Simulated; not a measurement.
**Redistribution: C4H9F + C3H7N → C4H11N + C3H5F**

Gas-phase species: C4H9F (1-fluorobutane) `CCCCF`, singlet; C3H7N (cyclopropylamine) `NC1CC1`, singlet; C4H11N (butylamine) `CCCCN`, singlet; C3H5F `FC1CC1`, singlet. The partners trade F for NH2; both sit on C, so the bond types are kept.

Shapes, held fixed at every level: PBE0-D4/def2-TZVP. Flexible molecules stand in one conformer, not always the lowest. Programs: an electronic-structure code. Electronic energies: no zero-point or thermal term.

```json
{"level": "HF/def2-TZVPP", "kind": "Hartree–Fock", "ΔE (kJ/mol)": "+24.1", "less CCSD(T)/CBS estimate": "+4.6"}
{"level": "PBE-D4/def2-TZVPP", "kind": "GGA", "ΔE (kJ/mol)": "+17.3", "less CCSD(T)/CBS estimate": "-2.2"}
{"level": "r2SCAN-D4/def2-TZVPP", "kind": "meta-GGA", "ΔE (kJ/mol)": "+18.2", "less CCSD(T)/CBS estimate": "-1.3"}
{"level": "B3LYP-D4/def2-TZVPP", "kind": "global hybrid", "ΔE (kJ/mol)": "+18.2", "less CCSD(T)/CBS estimate": "-1.3"}
{"level": "wB97X-V/def2-TZVPP", "kind": "range-separated hybrid", "ΔE (kJ/mol)": "+18.3", "less CCSD(T)/CBS estimate": "-1.2"}
{"level": "MP2/def2-TZVPP", "kind": "perturbation theory", "ΔE (kJ/mol)": "+20.4", "less CCSD(T)/CBS estimate": "+0.9"}
{"level": "CCSD(T)/def2-TZVPP", "kind": "coupled cluster or CI", "ΔE (kJ/mol)": "+19.0", "less CCSD(T)/CBS estimate": "-0.5"}
{"level": "CCSD(T)/CBS estimate", "kind": "coupled cluster or CI", "ΔE (kJ/mol)": "+19.5", "less CCSD(T)/CBS estimate": "0.0"}
```

The highest level, CCSD(T)/CBS estimate, gives ΔE = +19.5 kJ/mol; the levels span +17.3 to +24.1. The column of differences is taken from that level and isn't an error. No measured value is set beside it here. The CBS estimate extrapolates MP2 from def2-TZVPP and def2-QZVPP and adds CCSD(T) − MP2 in the triple-zeta set, cores frozen.

Time and hardware: 27 timed runs behind this (inputs of 9 to 16 atoms) took 1.4 s to 5.5 min of wall time each (median 6 s), on 2 to 4 threads of various Arm Neoverse and Intel Xeon processors (where recorded). Among them: PBE-D4/def2-TZVPP single point (4 runs), 1.4 to 3.1 s each; r2SCAN-D4/def2-TZVPP single point (4 runs), 2.6 to 6 s each; MP2/def2-QZVPP single point (4 runs), 12 to 45 s each; CCSD(T)/def2-TZVPP single point (4 runs), 25 s to 5.5 min each. This isn't a like-for-like benchmark. Some hosts were shared with other jobs. The program was a development build.
